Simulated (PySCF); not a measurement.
Screening by computed properties: pick the candidate that meets the target.

Each SMILES stands for a single optimised conformer of the isolated species, non-relativistic unless stated. Electronic properties by PySCF.

Dipoles, sizes and rotational constants follow the conformer. The torsions of the flexible species, by atom-mapped SMILES:
- `[CH2:1]=[C:2]([CH2:3][CH3:4])[C@@H:5]1[N:6]=[C:7]1[CH2:8][CH3:9]`: C1–C2–C3–C4 103°, C1–C2–C5–N6 -152°, N6–C7–C8–C9 -162°
- `[CH3:1][CH2:2][CH2:3][c:4]1[cH:5][cH:6][n:7]([CH3:8])[cH:9]1`: C1–C2–C3–C4 66°, C2–C3–C4–C5 75°
- `[CH2:1]=[CH:2][CH:3]1[CH:4]=[CH:5][O:6][CH:7]=[CH:8]1`: C1–C2–C3–C4 -120°
- `[CH2:1]=[N:2][C:3](=[CH2:4])[O:5][SiH2:6][CH:7]1[CH2:8][CH2:9][CH2:10]1`: C1–N2–C3–C4 179°, N2–C3–O5–Si6 -168°, C3–O5–Si6–C7 -60°, O5–Si6–C7–C8 104°
- `[H]/[N:9]=[C:8]1\[C@@H:4]([CH2:3][CH2:2][CH3:1])[CH2:5][CH:6]=[CH:7]1`: C1–C2–C3–C4 179°, C2–C3–C4–C5 72°

The conformers of `CO[SiH2]OCC(=O)O[SiH3]` aren't listed.

Task: Wanted: smallest rotational constant between 0.9 GHz and 100 GHz (GFN2-xTB) and dipole moment below 2 D (PBE0/pcSseg-1), at GFN2-xTB geometries. Which candidate meets both?
A. `Clc1n[nH]c2ccccc12` (C7H5ClN2)
B. `C=CC1C=COC=C1` (C7H8O)
C. `S` (H2S)
D. `c1n(ccc1CCC)C` (C8H13N)
E. `C=C(CC)[C@@H]1N=C1CC` (C8H13N)
F. `C=NC(=C)O[SiH2]C1CCC1` (C7H13NOSi)

Result: B. Computed values:
| species | smallest rotational constant | dipole moment |
| --- | --- | --- |
| C=NC(=C)O[SiH2]C1CCC1 (C7H13NOSi) | 0.489 GHz | 1.89 D |
| Clc1n[nH]c2ccccc12 (C7H5ClN2) | 0.672 GHz | 3.25 D |
| c1n(ccc1CCC)C (C8H13N) | 0.864 GHz | 2.13 D |
| C=C(CC)[C@@H]1N=C1CC (C8H13N) | 1.024 GHz | 2.90 D |
| C=CC1C=COC=C1 (C7H8O) | 1.248 GHz | 0.60 D |
| S (H2S) | 146.584 GHz | 1.47 D |

Task: Wanted: HOMO–LUMO gap between 6 eV and 7.2 eV (PBE0/pcSseg-1) and HOMO energy below -6.7 eV (PBE0/pcSseg-1), at GFN2-xTB geometries. Which candidate meets both?
A. `CO[SiH2]OCC(=O)O[SiH3]` (C3H10O4Si2)
B. `C=NC(=C)O[SiH2]C1CCC1` (C7H13NOSi)
C. `S` (H2S)
D. `CCCc1ccn(C)c1` (C8H13N)
E. `[H]/N=C1/C=CC[C@@H]1CCC` (C8H13N)
F. `C=C(CC)[C@@H]1N=C1CC` (C8H13N)
G. `C=CC1C=COC=C1` (C7H8O)

Result: E. Computed values:
```
                            species  HOMO–LUMO gap  HOMO energy
  C=NC(=C)O[SiH2]C1CCC1 (C7H13NOSi)        5.69 eV     -6.81 eV
              C=CC1C=COC=C1 (C7H8O)        5.88 eV     -6.33 eV
      C=C(CC)[C@@H]1N=C1CC (C8H13N)        6.14 eV     -6.51 eV
   [H]/N=C1/C=CC[C@@H]1CCC (C8H13N)        6.28 eV     -7.05 eV
             CCCc1ccn(C)c1 (C8H13N)        6.95 eV     -5.89 eV
CO[SiH2]OCC(=O)O[SiH3] (C3H10O4Si2)        7.51 eV     -7.83 eV
                            S (H2S)        8.37 eV     -7.47 eV
```

Cost: 8 timed runs behind this (PBE0/pcSseg-1 NMR shielding; inputs of 3 to 23 atoms) needed 0.9 s to 3.1 min of wall time each (median 66 s), on one thread of various Arm Neoverse and Intel Xeon processors (where recorded). Some hosts were shared, so the times are rough.
